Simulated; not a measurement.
Structure relaxation of Ta3Ru

These are results of DFT r2SCAN, scalar-relativistic, plane waves, PAW, not measurements. Cutoff 500 eV, Γ-centred k mesh, Gaussian smearing, no spin polarisation in the final step.

Ta3Ru was placed on the ReO3 structure type (Pm-3m, No. 221), with Ru in place of Re, Ta in place of O, at a guessed volume.

```xyz
4
Lattice="4.2172 0.0000 0.0000 0.0000 4.2172 0.0000 0.0000 0.0000 4.2172" Properties=species:S:1:pos:R:3 pbc="T T T"
Ta    2.1086    0.0000    0.0000
Ta    0.0000    2.1086    0.0000
Ta    0.0000    0.0000    2.1086
Ru    0.0000    0.0000    0.0000
```

Cell and atoms relax at zero pressure; the relaxation can't lower the symmetry of the start. After a coarse first stage the cell is made exact in the group found at 0.06 Å.

Energies over the elements count from the elements' standard structures at the same level, with no empirical corrections.

(1) What does it relax into?

(2) What are its volume, energy, density and gap?

## Answers

(1) It keeps Pm-3m (No. 221). The result still has the ReO3 structure. Conventional cell: a = 4.784 Å. Ta has 2 Ru at 2.39 Å; Ru is coordinated by 6 Ta at 2.39 Å.

```
Ta Ru
1.0
     4.78364    0.00000    0.00000
     0.00000    4.78364    0.00000
     0.00000    0.00000    4.78364
Ta Ru
3 1
Direct
  0.50000 0.00000 0.00000
  0.00000 0.50000 0.00000
  0.00000 0.00000 0.50000
  0.00000 0.00000 0.00000
```

(2) The volume per atom is 27.37 Å³, the density is 9.77 g/cm³ and the energy over the elements is 1.87 eV/atom. The gap on the 10×10×10 mesh is 0 eV (a metal).

The final run used a 10×10×10 mesh on its 4-atom cell and 0.10 eV smearing. For metals, differences of a few meV/atom aren't resolved. Spin–orbit coupling is left out. A structure relaxed within its symmetry needn't be a true minimum.

Cost: 3 runs of about 1.8 core-minutes in all, on Arm Neoverse V2 (shared hosts).